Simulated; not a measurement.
Surface energy of relaxed, unreconstructed slabs of bcc Ta (J/m²), each level at its own lattice constant:

```
face   atoms in the slab   LDA   PBE  PBEsol  r²SCAN
-----  -----------------  ----  ----  ------  ------
(100)                  8     ?  2.48    2.76    2.67
(110)                  6  2.67  2.37    2.60    2.58
(111)                 18  3.05  2.72    2.99    2.97
(211)                 12  3.04  2.69    2.96    2.93
```

Question: Estimate the withheld value from the ratio of LDA and PBE on the other faces.

Answer: Ratios: (110) 1.127, (111) 1.121, (211) 1.130; mean 1.126. For the (100) face: 2.48 × 1.126 = 2.79 J/m². The run gives 2.87 J/m².

The lowest value belongs to the (110) face at every level.

Levels without +SOC have no spin–orbit coupling.

Caveats: the run warned of electron density left in the vacuum (LDA, PBE, PBEsol, r²SCAN). The program's density-functional and Hartree–Fock values are scalar-relativistic unless marked +SOC, with PAW data made under PBE.

The program is a code for electronic structure.
